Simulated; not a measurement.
## Rock-salt YN: zone-centre TO phonon frequency by level of theory

No measured frequency is used here. LDA is run at the measured cell, PBE and r²SCAN each at its own relaxed cell, so the order reflects the cell as well as the functional. All three runs hold the occupations fixed, as for an insulator; under LDA the bands looked metallic during the self-consistency cycle, so its frequency is that of an imposed insulating filling.

Question: Put these levels in order of the zone-centre TO phonon frequency that they give for rock-salt YN, smallest first: LDA (unnamed code at the measured cell), PBE, r²SCAN.

Answer: LDA (156 cm⁻¹), PBE (172 cm⁻¹), r²SCAN (198 cm⁻¹)

Unless a cell is named, each level is at its own relaxed cell (PBE 14.76, r²SCAN 14.67 Å³/atom).

Values are at the level's own equilibrium cell; LDA at the measured cell. Cutoffs and k meshes differ between the levels. The program's density-functional and Hartree–Fock values are scalar-relativistic unless marked +SOC, with PAW data made under PBE.
